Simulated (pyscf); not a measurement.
PySCF, gas phase, ωB97X-D3(BJ)/def2-SVP geometries.

Problem. silanol (HO–SiH₃) + HO–In(Cl)–Cl → HO–SiH₂–O–In(Cl)–Cl + hydrogen (H₂)
Surface: singlet. Broken: H–O, In–O, H–Si. Formed: In–O, H–H, O–Si. Give ΔE‡ and ΔE from ωB97M-D3(BJ)/def2-TZVP, relative to the separated reactants.

Solution. ΔE‡ = 0.21 eV, ΔE = -1.35 eV. Zero-point energy shifts the barrier by -0.04 eV. It is a multi-bond step, with an imaginary mode of 1542i cm⁻¹. On the reactant side the descent ends in an adduct with a In–O, O–Si contact, 1.00 eV under the separated species and 1.04 eV under the saddle at ωB97X-D3(BJ)/def2-TZVP. On the product side the descent ends in a loose adduct of H₂ with the ring-closed product, 0.05 eV under the separated species and 1.65 eV under the saddle at ωB97X-D3(BJ)/def2-TZVP. What is counted as formed (In–O, O–Si) is already present as a longer contact in the reactant adduct; forming that adduct is a step of its own. What is counted as broken (In–O) persists as a longer contact in the product adduct, and stays in the product once H₂ has left. At the saddle there is also a short H–Si contact that neither side keeps. At ωB97X-D3(BJ)/def2-TZVP the barrier from the zero used here is 0.04 eV. HO–SiH₂–O–In(Cl)–Cl is closed into a ring by a dative In–O contact, which also holds In and Si close together. This is the saddle that the search found; another between the same sides may lie lower. Elements past Kr carry the def2 core potentials, without spin-orbit coupling.
